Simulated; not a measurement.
[Cl···H···Br], doublet: the ladder up to UCCSDT(Q)

Geometry: a point of a hydrogen-transfer path between rigid fragments, not a stationary point.

```yaml
atoms:
  - { symbol: Cl, position_ang: [0.0000, 0.0000, -1.5283] }
  - { symbol: H, position_ang: [0.0000, 0.0000, -0.1003] }
  - { symbol: Br, position_ang: [0.0000, 0.0000, 1.6287] }
```

Basis cc-pVDZ. Only valence electrons are correlated (noble-gas cores and the filled d shells of p-block atoms frozen), which leaves 15 electrons in 31 orbitals. R marks a restricted (for open shells ROHF) determinant, U an unrestricted one. Active spaces: pair = (3e, 3o) about the gap; valence = (15e, 9o) chosen from the atoms' valence shells. No spin–orbit coupling is included, and no scalar relativity.

Full CI isn't at hand for all of this; UCCSDT(Q) serves as the reference, and is uncertain by about the last step of the cluster series. The frozen core follows each run's orbitals, which can shift R against U totals by a few meV for light atoms and by up to 0.1 eV past Ca.

- UHF ⟨S²⟩: 0.787
- T1 diagnostic (RCCSD): 0.0200
- largest doubles amplitude (RCCSD): 0.074
- T1 diagnostic (UCCSD): 0.0115

```
   level  E − E(UCCSDT(Q)) (kJ/mol)  share of correlation (%)  wall time
     UHF                      755.6                      2.69          –
    UMP2                       96.1                     87.62          –
   UCCSD                       15.7                     97.98          –
UCCSD(T)                        2.8                     99.63      8.5 s
  UCCSDT                        1.3                     99.83          –
```

The correlation energy at UCCSDT(Q), counted from the determinant under the R cluster runs, is -8.048 eV. That run took 22 s on 1 thread of Arm Neoverse V1, shared host.

Run but not shown, since their state or frozen core can't be matched to the reference's or they repeat it: RHF, RMP2, CISD, RCCSD, RCCSD(T), BCCD(T), RCCSDT, RCCSDT(Q), CASSCF (pair space), NEVPT2 (pair space), MRCISD (pair space), MRCISD+Q (pair space), CASSCF (valence space), NEVPT2 (valence space), MRCISD (valence space), MRCISD+Q (valence space).

Times hold each run's SCF and search for its determinant on a shared host, so for small cases they say little of a method's own cost; they ran on 1 thread of Arm Neoverse V1.

Natural occupations of CASSCF (valence space) about the gap: 2.000 1.999 1.998 1.962 1.003 0.039; effectively unpaired electrons, Σ n²(2−n)², 1.01.
